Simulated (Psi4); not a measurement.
# CHF2 (difluoromethyl radical) at UB2PLYP/def2-SVP (density fitting, density fitting for correlation, sweep point 1)

Aim: the vertical ionisation energy of CHF2 (difluoromethyl radical) at UB2PLYP/def2-SVP (density fitting, density fitting for correlation, sweep point 1), from 2 runs. 

The results are computed with Psi4 1.11.

## 1. The system as given

The species is CHF2 (4 atoms), meant as a doublet with charge 0. As SMILES, `F[CH]F`. Geometry: relaxed at PBE0-D4/def2-TZVP.

Bond lengths: F1–C2 1.321 Å, C2–F3 1.321 Å, C2–H4 1.090 Å. Angles: F1–C2–F3 111.3°, F1–C2–H4 114.3°, F3–C2–H4 114.3°.

## 2. The energy at UB2PLYP/def2-SVP (density fitting, density fitting for correlation, sweep point 1)

Contents of chf2.dat:

```
memory 1.6 GB

molecule {
  0 2
  F     -1.208200     0.264600    -0.141700
  C      0.038600     0.063400     0.244400
  F      0.433100    -1.166800    -0.029600
  H      0.736500     0.838700    -0.073100
  symmetry c1
}

set {
  basis                def2-SVP
  reference            uks
  puream               true
  scf_type             df
  dft_radial_points    99
  dft_spherical_points 590
  num_frozen_docc      3
  maxiter              150
}

energy_value, wavefunction = energy("b2plyp", return_wfn=True)
print_variables()
```

Launch:

```console
psi4 chf2.dat chf2.out -n 1
```

chf2.out:

```text
[...]
  Running in c1 symmetry.
[...]
  Nuclear repulsion =   70.538268333855825
[...]
  Multiplicity = 2
[...]
  Nalpha       = 13
  Nbeta        = 12
[...]
    Number of basis functions: 47
[...]
   @DF-UKS iter   1:  -237.75745753875950   -3.73045e-01   5.94794e-03 ADIIS/DIIS
[...]
   @DF-UKS iter   8:  -237.78527974502236   -3.98069e-08   9.58725e-07 DIIS
[...]
   @S^2 Observed:                7.531764620E-01
[...]
    Orbital Energies [Eh]
    ---------------------
    Alpha Occupied:
       1A    -25.393536     2A    -25.393530     3A    -10.798920
       4A     -1.437427     5A     -1.374382     6A     -0.804305
       7A     -0.669910     8A     -0.661563     9A     -0.635415
      10A     -0.557012    11A     -0.522170    12A     -0.507262
      13A     -0.311304
    Alpha Virtual:
      14A      0.135654    15A      0.216183    16A      0.240218
      17A      0.447847    18A      0.517914    19A      0.572937
      20A      0.605407    21A      0.683097    22A      1.181788
      23A      1.191209    24A      1.221294    25A      1.234462
[...]
  @DF-UKS Final Energy:  -237.78527974502236
   => Energetics <=
    Nuclear Repulsion Energy =             70.5382683338558252
    One-Electron Energy =                -469.8517933534378699
    Two-Electron Energy =                 174.2994741602735758
    DFT Exchange-Correlation Energy =     -12.7712288857139242
    Empirical Dispersion Energy =           0.0000000000000000
    VV10 Nonlocal Energy =                  0.0000000000000000
    Total Energy =                       -237.7852797450223648
[...]
 Multipole Moments:
 ------------------------------------------------------------------------------------
     Multipole            Electronic (a.u.)      Nuclear  (a.u.)        Total (a.u.)
 ------------------------------------------------------------------------------------
 L = 1.  Multiply by 2.5417464519 to convert [e a0] to [Debye]
 Dipole X            :         -0.7864946            1.1700179            0.3835233
 Dipole Y            :         -0.9084387            1.3482436            0.4398049
 Dipole Z            :         -0.0856638            0.0857107            0.0000469
 Magnitude           :                                                    0.5835396
[...]
```

Run time: 7.8 s. Hardware: 1 thread of Intel Xeon Platinum 8259CL at 2.50GHz (Skylake/Cascade Lake), shared host; peak memory 0.5 GiB.

## 3. The singlet cation at the same level

Contents of input.inp:

```
memory 1600 mb

molecule {
  1 1
  F     -1.208200     0.264600    -0.141700
  C      0.038600     0.063400     0.244400
  F      0.433100    -1.166800    -0.029600
  H      0.736500     0.838700    -0.073100
  symmetry c1
}

set {
  basis def2-SVP
  puream true
  scf_type df
  dft_radial_points 99
  dft_spherical_points 590
  num_frozen_docc 3
}

e_tot, wfn = energy("b2plyp", return_wfn=True)
```

Launch:

```console
psi4 input.inp input.out -n 1
```

input.out:

```text
[...]
  Running in c1 symmetry.
[...]
  Nuclear repulsion =   70.538268333855825
[...]
  Multiplicity = 1
[...]
  Nalpha       = 12
  Nbeta        = 12
[...]
    Number of basis functions: 47
[...]
   @DF-RKS iter   1:  -237.33997306725715    4.44390e-02   8.55728e-03 DIIS/ADIIS
[...]
   @DF-RKS iter   8:  -237.41290639072884   -9.69166e-09   5.04575e-07 DIIS
[...]
    Orbital Energies [Eh]
    ---------------------
    Doubly Occupied:
       1A    -25.772461     2A    -25.772450     3A    -11.258158
       4A     -1.796870     5A     -1.730544     6A     -1.149809
       7A     -1.025680     8A     -1.014063     9A     -0.957321
      10A     -0.877530    11A     -0.867941    12A     -0.857333
[...]
  @DF-RKS Final Energy:  -237.41290639072884
   => Energetics <=
    Nuclear Repulsion Energy =             70.5382683338558252
    One-Electron Energy =                -460.7238249358424582
    Two-Electron Energy =                 165.3144355617542658
    DFT Exchange-Correlation Energy =     -12.5417853504964913
    Empirical Dispersion Energy =           0.0000000000000000
    VV10 Nonlocal Energy =                  0.0000000000000000
    Total Energy =                       -237.4129063907288355
[...]
 Multipole Moments:
 ------------------------------------------------------------------------------------
     Multipole            Electronic (a.u.)      Nuclear  (a.u.)        Total (a.u.)
 ------------------------------------------------------------------------------------
 L = 1.  Multiply by 2.5417464519 to convert [e a0] to [Debye]
 Dipole X            :         -0.3357371            1.1700179            0.8342808
 Dipole Y            :         -0.3570532            1.3482436            0.9911903
 Dipole Z            :          0.3549901            0.0857107            0.4407008
 Magnitude           :                                                    1.3684663
[...]
```

It took 5.1 s on 1 thread of Intel Xeon Platinum 8259CL at 2.50GHz (Skylake/Cascade Lake), shared host; peak memory 0.5 GiB.

## 4. Results

At UB2PLYP/def2-SVP (density fitting, density fitting for correlation, sweep point 1), 3 core orbitals frozen:

| quantity | value |
| --- | --- |
| doublet CHF2: total energy | -237.94062 Eh |
| doublet CHF2: HOMO energy (SCF part's orbitals) (highest over α and β) | -8.47 eV |
| doublet CHF2: LUMO energy (SCF part's orbitals) (lowest over α and β) | 0.33 eV |
| doublet CHF2: ⟨S²⟩ | 0.753 |
| singlet cation: total energy | -237.58103 Eh |
| singlet cation: HOMO energy (SCF part's orbitals) | -23.33 eV |
| singlet cation: LUMO energy (SCF part's orbitals) | -11.64 eV |
| singlet cation: HOMO–LUMO gap (SCF part's orbitals) | 11.69 eV |
| vertical ionisation energy (to the singlet cation) | 9.785 eV |

**Reading.** The vertical ionisation energy comes to 9.79 eV (226 kcal/mol). 
